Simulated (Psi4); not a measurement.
# CH5OSi− (SMILES CO[SiH2-]): wB97X/aug-cc-pVDZ, part 2 of 2

Psi4 1.11.

## (3) The distorted shape at the same level

The input, job.inp:

```
memory 1600 MB

molecule system {
  -1 1
  C     -1.317930     0.621288    -0.240739
  O     -1.420340    -0.547352     0.410791
  Si    -0.349050    -1.791652    -0.202829
  H     -1.578270     0.531598    -1.315799
  H      0.528880     1.376040    -0.187260
  H     -1.992950     1.373598     0.205701
  H      0.986730    -1.189082     0.221661
  H     -0.602810    -2.722592     0.942101
  symmetry c1
}

set globals {
  basis aug-cc-pVDZ
  reference rks
  puream true
  e_convergence 1e-09
  d_convergence 1e-08
  scf_type pk
  dft_radial_points 99
  dft_spherical_points 590
}

e_tot, wfn = gradient("wb97x", return_wfn=True)
oeprop(wfn, "LOWDIN_CHARGES", "MAYER_INDICES", "WIBERG_LOWDIN_INDICES")
print_variables()
```

Run with:

```bash
$ psi4 -n 1 job.inp job.out
```

job.out:

```text
Psi4 1.11 release

gradient() will perform analytic gradient computation.

   => Loading Basis Set <=

    Name: AUG-CC-PVDZ
    Role: ORBITAL
    Keyword: BASIS

         ---------------------------------------------------------
                                   SCF
                              RKS Reference
                        1 Threads,   1525 MiB Core
         ---------------------------------------------------------

  ==> Geometry <==

    Molecular point group: c1
    Full point group: C1

    Geometry (in Angstrom), charge = -1, multiplicity = 1:

       Center              X                  Y                   Z               Mass
    ------------   -----------------  -----------------  -----------------  -----------------
         C           -0.482376188307     1.474571978737    -0.205868638455    12.000000000000
         O           -0.584786188307     0.305931978737     0.445661361545    15.994914619570
         SI           0.486503811693    -0.938368021263    -0.167958638455    27.976926534650
         H           -0.742716188307     1.384881978737    -1.280928638455     1.007825032230
         H            1.364433811693     2.229323978737    -0.152389638455     1.007825032230
         H           -1.157396188307     2.226881978737     0.240571361545     1.007825032230
         H            1.822283811693    -0.335798021263     0.256531361545     1.007825032230
         H            0.232743811693    -1.869308021263     0.976971361545     1.007825032230

  Running in c1 symmetry.

  Rotational constants: A =      0.95329  B =      0.20074  C =      0.18215 [cm^-1]
  Rotational constants: A =  28579.00059  B =   6018.08257  C =   5460.68978 [MHz]
  Nuclear repulsion =  106.778304498135327

  Charge       = -1
  Multiplicity = 1
  Electrons    = 34
  Nalpha       = 17
  Nbeta        = 17

  ==> Algorithm <==

  SCF Algorithm Type is PK.
  DIIS enabled.
  MOM disabled.
  Fractional occupation disabled.
  Guess Type is SAD.
  Energy threshold   = 1.00e-09
  Density threshold  = 1.00e-08
  Integral threshold = 1.00e-12

  ==> Primary Basis <==

  Basis Set: AUG-CC-PVDZ
    Blend: AUG-CC-PVDZ
    Number of shells: 54
    Number of basis functions: 118
    Number of Cartesian functions: 124
    Spherical Harmonics?: true
    Max angular momentum: 2

  ==> DFT Potential <==

   => LibXC <=

    Version 7.1.2

   => Composite Functional: WB97X <=

    wB97X Hyb-GGA Exchange-Correlation Functional

    Deriv               =              1
    GGA                 =           TRUE
    Meta                =          FALSE

    Exchange Hybrid     =           TRUE
    MP2 Hybrid          =          FALSE

   => Exchange-Correlation Functionals <=

    1.0000   wB97X range-separated functional

   => Exact (HF) Exchange <=

    0.8423            HF,LR [omega = 0.3000]
    0.1577               HF

   => LibXC Density Thresholds  <==

    XC_HYB_GGA_XC_WB97X:  1.00E-14

   => Molecular Quadrature <=

    Radial Scheme          =       TREUTLER
    Pruning Scheme         =           NONE
    Nuclear Scheme         =       TREUTLER

    Blocking Scheme        =         OCTREE
    BS radius alpha        =              1
    Pruning alpha          =              1
    Radial Points          =             99
    Spherical Points       =            590
    Total Points           =         449205
    Total Blocks           =           3216
    Max Points             =            256
    Max Functions          =            118
    Weights Tolerance      =       1.00E-15

  ==> Integral Setup <==

  Using in-core PK algorithm.
   Calculation information:
      Number of atoms:                   8
      Number of AO shells:              54
      Number of primitives:            138
      Number of atomic orbitals:       124
      Number of basis functions:       118

      Integral cutoff                 1.00e-12
      Number of threads:                 1

  Performing in-core PK
  Using 73952193 doubles for integral storage.
  We computed 1102269 shell quartets total.
  Whereas there are 1103355 unique shell quartets.

  Computing range-separated integrals for PK
  We computed 1102269 wK shell quartets total.
  Whereas there are 1103355 wK unique shell quartets.

  ==> DiskJK: Disk-Based J/K Matrices <==

    J tasked:                  Yes
    K tasked:                  Yes
    wK tasked:                 Yes
    Omega:               3.000E-01
    Memory [MiB]:             1029
    Schwarz Cutoff:          1E-12

  Cached 7.7% of DFT collocation blocks in 0.116 [GiB].

  Minimum eigenvalue in the overlap matrix is 4.0239958063E-04.
  Reciprocal condition number of the overlap matrix is 4.0783421412E-05.
    Using symmetric orthogonalization.

  ==> Pre-Iterations <==

  SCF Guess: Superposition of Atomic Densities via on-the-fly atomic UHF (no occupation information).

   -------------------------
    Irrep   Nso     Nmo
   -------------------------
     A        118     118
   -------------------------
    Total     118     118
   -------------------------

  ==> Iterations <==

                        Total Energy        Delta E     RMS |[F,P]|

   @RKS iter SAD:  -404.81995487451991   -4.04820e+02   0.00000e+00
   @RKS iter   1:  -405.39475917289110   -5.74804e-01   5.94971e-03 DIIS/ADIIS
   @RKS iter   2:  -405.18540950171229    2.09350e-01   8.90897e-03 DIIS/ADIIS
   @RKS iter   3:  -405.69055501123421   -5.05146e-01   1.15747e-03 DIIS/ADIIS
   @RKS iter   4:  -405.69816064692935   -7.60564e-03   5.14982e-04 DIIS/ADIIS
   @RKS iter   5:  -405.70030209341758   -2.14145e-03   1.05648e-04 DIIS/ADIIS
   @RKS iter   6:  -405.70044940838847   -1.47315e-04   2.82789e-05 DIIS
   @RKS iter   7:  -405.70047346758963   -2.40592e-05   7.47577e-06 DIIS
   @RKS iter   8:  -405.70047611447245   -2.64688e-06   2.43076e-06 DIIS
   @RKS iter   9:  -405.70047653671156   -4.22239e-07   8.87783e-07 DIIS
   @RKS iter  10:  -405.70047659956191   -6.28503e-08   2.88524e-07 DIIS
   @RKS iter  11:  -405.70047660723071   -7.66880e-09   1.12465e-07 DIIS
   @RKS iter  12:  -405.70047660830113   -1.07042e-09   3.54690e-08 DIIS
   @RKS iter  13:  -405.70047660838014   -7.90124e-11   1.12612e-08 DIIS
   @RKS iter  14:  -405.70047660838668   -6.53699e-12   2.87320e-09 DIIS
  Energy and wave function converged.

  ==> Post-Iterations <==

   Electrons on quadrature grid:
      Ntotal   =   34.0000021052 ; deviation = 2.105e-06

    Orbital Energies [Eh]
    ---------------------

    Doubly Occupied:

       1A    -65.929036     2A    -19.060018     3A    -10.212381
       4A     -5.171715     5A     -3.530941     6A     -3.527105
       7A     -3.523643     8A     -0.997680     9A     -0.623901
      10A     -0.470456    11A     -0.415187    12A     -0.382569
      13A     -0.319136    14A     -0.255318    15A     -0.219774
      16A     -0.173027    17A     -0.079482

    Virtual:

      18A      0.144319    19A      0.163358    20A      0.168160
      21A      0.178803    22A      0.187164    23A      0.205655
      24A      0.207583    25A      0.221981    26A      0.227340
      27A      0.252691    28A      0.263811    29A      0.279187
      30A      0.294285    31A      0.301404    32A      0.327242
      33A      0.343907    34A      0.355465    35A      0.376782
      36A      0.396846    37A      0.403493    38A      0.432684
      39A      0.441586    40A      0.455038    41A      0.465677
      42A      0.477029    43A      0.480532    44A      0.508181
      45A      0.518184    46A      0.538510    47A      0.541253
      48A      0.560314    49A      0.563855    50A      0.579219
      51A      0.597111    52A      0.599779    53A      0.616734
      54A      0.646388    55A      0.659441    56A      0.671190
      57A      0.687251    58A      0.689790    59A      0.702100
      60A      0.728763    61A      0.746844    62A      0.761908
      63A      0.781309    64A      0.801153    65A      0.820222
      66A      0.830574    67A      0.841422    68A      0.875232
      69A      0.898254    70A      0.904053    71A      0.939412
      72A      0.968562    73A      1.035387    74A      1.061931
      75A      1.084121    76A      1.102229    77A      1.108363
      78A      1.146623    79A      1.242032    80A      1.289226
      81A      1.291391    82A      1.347772    83A      1.384513
      84A      1.426617    85A      1.446574    86A      1.487596
      87A      1.553835    88A      1.621319    89A      1.668522
      90A      1.756808    91A      1.776621    92A      1.829918
      93A      1.904509    94A      1.924010    95A      1.961042
      96A      1.998045    97A      2.018741    98A      2.024332
      99A      2.068657   100A      2.094089   101A      2.141348
     102A      2.165063   103A      2.178150   104A      2.198619
     105A      2.264624   106A      2.311644   107A      2.358344
     108A      2.475123   109A      2.495934   110A      2.517147
     111A      2.726648   112A      2.880942   113A      3.101979
     114A      3.630327   115A      3.649016   116A      3.683554
     117A      3.819848   118A      3.840532

    Final Occupation by Irrep:
              A
    DOCC [    17 ]
    NA   [    17 ]
    NB   [    17 ]

  @RKS Final Energy:  -405.70047660838668

   => Energetics <=

    Nuclear Repulsion Energy =            106.7783044981353271
    One-Electron Energy =                -777.2332156615941585
    Two-Electron Energy =                 291.4524269097462934
    DFT Exchange-Correlation Energy =     -26.6979923546741205
    Empirical Dispersion Energy =           0.0000000000000000
    VV10 Nonlocal Energy =                  0.0000000000000000
    Total Energy =                       -405.7004766083866798

Computation Completed

Properties will be evaluated at   0.000000,   0.000000,   0.000000 [a0]

Properties computed using the SCF density matrix

 Multipole Moments:

 ------------------------------------------------------------------------------------
     Multipole            Electronic (a.u.)      Nuclear  (a.u.)        Total (a.u.)
 ------------------------------------------------------------------------------------

 L = 1.  Multiply by 2.5417464519 to convert [e a0] to [Debye]
 Dipole X            :         -2.7523311            1.4321399           -1.3201913
 Dipole Y            :         -2.7571323            3.3896344            0.6325021
 Dipole Z            :          0.3009336            0.0366870            0.3376206
 Magnitude           :                                                    1.5023154

 ------------------------------------------------------------------------------------

	total time  =         89 seconds =       1.48 minutes

         ------------------------------------------------------------
                                   SCF GRAD
         ------------------------------------------------------------

  ==> Geometry <==

    Molecular point group: c1
    Full point group: C1

    Geometry (in Angstrom), charge = -1, multiplicity = 1:

       Center              X                  Y                   Z               Mass
    ------------   -----------------  -----------------  -----------------  -----------------
         C           -0.482376188307     1.474571978737    -0.205868638455    12.000000000000
         O           -0.584786188307     0.305931978737     0.445661361545    15.994914619570
         SI           0.486503811693    -0.938368021263    -0.167958638455    27.976926534650
         H           -0.742716188307     1.384881978737    -1.280928638455     1.007825032230
         H            1.364433811693     2.229323978737    -0.152389638455     1.007825032230
         H           -1.157396188307     2.226881978737     0.240571361545     1.007825032230
         H            1.822283811693    -0.335798021263     0.256531361545     1.007825032230
         H            0.232743811693    -1.869308021263     0.976971361545     1.007825032230

  Nuclear repulsion =  106.778304498135327

  ==> Basis Set <==

  Basis Set: AUG-CC-PVDZ
    Blend: AUG-CC-PVDZ
    Number of shells: 54
    Number of basis functions: 118
    Number of Cartesian functions: 124
    Spherical Harmonics?: true
    Max angular momentum: 2

  ==> DirectJKGrad: Integral-Direct SCF Gradients <==

    Gradient:                    1
    J tasked:                  Yes
    K tasked:                  Yes
    wK tasked:                 Yes
    Omega:               3.000E-01
    Integrals threads:           1
    Schwarz Cutoff:          1E-12

  ==> DFT Potential <==

   => LibXC <=

    Version 7.1.2

   => Composite Functional: WB97X <=

    wB97X Hyb-GGA Exchange-Correlation Functional

    Deriv               =              1
    GGA                 =           TRUE
    Meta                =          FALSE

    Exchange Hybrid     =           TRUE
    MP2 Hybrid          =          FALSE

   => Exchange-Correlation Functionals <=

    1.0000   wB97X range-separated functional

   => Exact (HF) Exchange <=

    0.8423            HF,LR [omega = 0.3000]
    0.1577               HF

   => LibXC Density Thresholds  <==

    XC_HYB_GGA_XC_WB97X:  1.00E-14

   => Molecular Quadrature <=

    Radial Scheme          =       TREUTLER
    Pruning Scheme         =           NONE
    Nuclear Scheme         =       TREUTLER

    Blocking Scheme        =         OCTREE
    BS radius alpha        =              1
    Pruning alpha          =              1
    Radial Points          =             99
    Spherical Points       =            590
    Total Points           =         449205
    Total Blocks           =           3216
    Max Points             =            256
    Max Functions          =            118
    Weights Tolerance      =       1.00E-15

  -Total Gradient:
     Atom            X                  Y                   Z
    ------   -----------------  -----------------  -----------------
       1       -0.002398025110    -0.000193394889    -0.004356915495
       2       -0.003626442457    -0.042117699334    -0.005034229883
       3       -0.010528222059     0.025715643488     0.030504076544
       4       -0.019284596249    -0.003395730673     0.000888961333
       5        0.054381314623     0.020275901287     0.001559312425
       6       -0.013948291180    -0.005877742311    -0.004443529436
       7       -0.003557211884    -0.002412738478    -0.006344060946
       8       -0.000901340015     0.008069724376    -0.012647864004

	total time  =         52 seconds =       0.87 minutes

Properties will be evaluated at   0.000000,   0.000000,   0.000000 [a0]
OEProp: No title given, name of density matrix used for the following properties is 'SCF density'
  Lowdin Charges: (a.u.)
   Center  Symbol    Alpha    Beta     Spin     Total
       1     C     3.10508  3.10508  0.00000 -0.21017
       2     O     4.15643  4.15643  0.00000 -0.31287
       3    SI     6.89618  6.89618  0.00000  0.20763
       4     H     0.54724  0.54724  0.00000 -0.09449
       5     H     0.49880  0.49880  0.00000  0.00241
       6     H     0.54601  0.54601  0.00000 -0.09201
       7     H     0.61977  0.61977  0.00000 -0.23953
       8     H     0.63049  0.63049  0.00000 -0.26098

  Total alpha = 17.00000, Total beta = 17.00000, Total charge = -1.00000

  Mayer Bond Indices:

  Irrep: 1 Size: 8 x 8

                 1                   2                   3                   4                   5

    1     0.00000000000000     1.00591216724923    -0.06140154945813     0.86053438357205     0.86780245572575
    2     1.00591216724923     0.00000000000000     0.19659869644843     0.03417680328520     0.05557314452823
    3    -0.06140154945813     0.19659869644843     0.00000000000000     0.05461762333492    -0.03368081829035
    4     0.86053438357205     0.03417680328520     0.05461762333492     0.00000000000000    -0.00790659693556
    5     0.86780245572575     0.05557314452823    -0.03368081829035    -0.00790659693556     0.00000000000000
    6     0.93788095481544    -0.04437441757369     0.01310393083965    -0.11178164699689     0.01011203043975
    7     0.02060609442369     0.03989702246237     0.80998229587383     0.00206457220067     0.03411290515229
    8     0.00454211276935    -0.02226898540723     0.87873807765282    -0.00809897826455     0.00163584112130

                 6                   7                   8

    1     0.93788095481544     0.02060609442369     0.00454211276935
    2    -0.04437441757369     0.03989702246237    -0.02226898540723
    3     0.01310393083965     0.80998229587383     0.87873807765282
    4    -0.11178164699689     0.00206457220067    -0.00809897826455
    5     0.01011203043975     0.03411290515229     0.00163584112130
    6     0.00000000000000    -0.00024289820415     0.00148165434223
    7    -0.00024289820415     0.00000000000000     0.00825583810296
    8     0.00148165434223     0.00825583810296     0.00000000000000

  Atomic Valences:

 #  #
 Irrep: 1
      1:    3.635876619097381
      2:    1.265514430992537
      3:    1.857958256401168
      4:    0.823606160195835
      5:    0.927648961741412
      6:    0.806179607662343
      7:    0.914675830011656
      8:    0.864285560316878

  Wiberg Bond Indices using Orthogonal Lowdin Orbitals:

  Irrep: 1 Size: 8 x 8

                 1                   2                   3                   4                   5

    1     0.00000000000000     2.13073652910069     0.41386706470345     0.95673531850958     0.67945949138789
    2     2.13073652910069     0.00000000000000     1.30115149283833     0.19996545514901     0.16317471552117
    3     0.41386706470345     1.30115149283833     0.00000000000000     0.10494005961930     0.08397071672268
    4     0.95673531850958     0.19996545514901     0.10494005961930     0.00000000000000     0.08398803768487
    5     0.67945949138789     0.16317471552117     0.08397071672268     0.08398803768487     0.00000000000000
    6     0.98693042332350     0.21192305330416     0.03985847945669     0.18429853891187     0.08543158341673
    7     0.08621344941237     0.13170487957716     1.11214409008667     0.01115365639929     0.03973717651196
    8     0.04365955756010     0.16418854347015     1.16255948932446     0.00908180263010     0.00508911669274

                 6                   7                   8

    1     0.98693042332350     0.08621344941237     0.04365955756010
    2     0.21192305330416     0.13170487957716     0.16418854347015
    3     0.03985847945669     1.11214409008667     1.16255948932446
    4     0.18429853891187     0.01115365639929     0.00908180263010
    5     0.08543158341673     0.03973717651196     0.00508911669274
    6     0.00000000000000     0.00699761946962     0.00310784436835
    7     0.00699761946962     0.00000000000000     0.14691135205578
    8     0.00310784436835     0.14691135205578     0.00000000000000

  Atomic Valences:

 #  #
 Irrep: 1
      1:    5.297601833997576
      2:    4.302844668960659
      3:    4.218491392751575
      4:    1.550162868904012
      5:    1.140850837938034
      6:    1.518547542250907
      7:    1.534862223512840
      8:    1.534597706101672

  Variable Map:
  ----------------------------------------------------------------------------
  "CURRENT ENERGY"              =>    -405.700476608387
  "CURRENT REFERENCE ENERGY"    =>    -405.700476608387
  "DD SOLVATION ENERGY"         =>       0.000000000000
  "DFT FUNCTIONAL TOTAL ENERGY" =>    -405.700476608387
  "DFT TOTAL ENERGY"            =>    -405.700476608387
  "DFT VV10 ENERGY"             =>       0.000000000000
  "DFT XC ENERGY"               =>     -26.697992354674
  "GRID ELECTRONS ALPHA"        =>      17.000001052606
  "GRID ELECTRONS BETA"         =>      17.000001052606
  "GRID ELECTRONS TOTAL"        =>      34.000002105212
  "NUCLEAR REPULSION ENERGY"    =>     106.778304498135
  "ONE-ELECTRON ENERGY"         =>    -777.233215661594
  "PCM POLARIZATION ENERGY"     =>       0.000000000000
  "PE ENERGY"                   =>       0.000000000000
  "SCF ITERATION ENERGY"        =>    -405.700476608387
  "SCF ITERATIONS"              =>      14.000000000000
  "SCF TOTAL ENERGY"            =>    -405.700476608387
  "TWO-ELECTRON ENERGY"         =>     291.452426909746
  "XC GRID RADIAL POINTS"       =>      99.000000000000
  "XC GRID SPHERICAL POINTS"    =>     590.000000000000
  "XC GRID TOTAL POINTS"        =>  449205.000000000000

  Array Variable Map:
  ----------------------------------------------------------------------------
  "CURRENT DIPOLE"              =>      -1.320191250410 ... 0.337620597358 1 by 3
  "CURRENT GRADIENT"            =>      -0.002398025110 ... -0.012647864004 8 by 3
  "DFT TOTAL GRADIENT"          =>      -0.002398025110 ... -0.012647864004 8 by 3
  "SCF DIPOLE"                  =>      -1.320191250410 ... 0.337620597358 1 by 3
  "SCF TOTAL ENERGIES"          =>    -404.819954874520 ... -405.700476608387 1 by 15
  "SCF TOTAL GRADIENT"          =>      -0.002398025110 ... -0.012647864004 8 by 3

    Psi4 run time: 0:02:20.92
```

It took 2.4 min on 1 thread of Intel Xeon Platinum 8259CL at 2.50GHz (Skylake/Cascade Lake), shared host; peak memory 0.99 GiB.

## (4) Summary of results

This closing draws on all 2 parts.

Level: wB97X/aug-cc-pVDZ.

```
                                                              quantity          value
                                             first shape: total energy  -405.80581 Eh
                                              first shape: HOMO energy       -1.79 eV
                                              first shape: LUMO energy        4.02 eV
    first shape: HOMO–LUMO gap (to an unbound level, set by the basis)        5.81 eV
                                 first shape: largest force on an atom     1.794 eV/Å
                                         distorted shape: total energy  -405.70048 Eh
                                          distorted shape: HOMO energy       -2.16 eV
                                          distorted shape: LUMO energy        3.93 eV
distorted shape: HOMO–LUMO gap (to an unbound level, set by the basis)        6.09 eV
                             distorted shape: largest force on an atom     2.986 eV/Å
     energy change with the C1–H5 bond stretched from 1.109 to 1.996 Å       2.866 eV
```

What this shows: With the C1–H5 bond stretched from 1.109 to 1.996 Å the energy rises by 2.87 eV (66 kcal/mol). The first shape isn't relaxed at this level, so the change isn't measured from a minimum. The largest force (first shape) is 1.79 eV/Å: the shape isn't a stationary point for this species at this level.
